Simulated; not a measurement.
HgO (Pnma, No. 62)

Level of theory: LDA (PAW).

Numerical settings: plane-wave cutoff 520 eV, 6×6×10 k mesh (along the axes of the cell as run), Fermi–Dirac smearing 0.01 eV, scalar-relativistic PAW data made under PBE.

Cell (relaxed at this level):

```
CELL_PARAMETERS angstrom
      6.58037     0.00000     0.00000
      0.00000     5.39054     0.00000
      0.00000     0.00000     3.47744
ATOMIC_POSITIONS crystal
  Hg 0.61472 0.75000 0.74969
  Hg 0.38528 0.25000 0.25031
  Hg 0.88528 0.25000 0.24969
  Hg 0.11472 0.75000 0.75031
  O  0.86403 0.75000 0.08515
  O  0.13597 0.25000 0.91485
  O  0.63597 0.25000 0.58515
  O  0.36403 0.75000 0.41485
```

```yaml
band_gap: 1.24 eV (on the SCF k mesh)
"Γ–Γ gap": 2.23 eV
bulk modulus B0: 49.6 GPa
```

Note: the bulk modulus is −V dP/dV from two relaxed cells at ±2 % in volume.

Spin–orbit coupling is not included.

Computed values are for the static lattice.
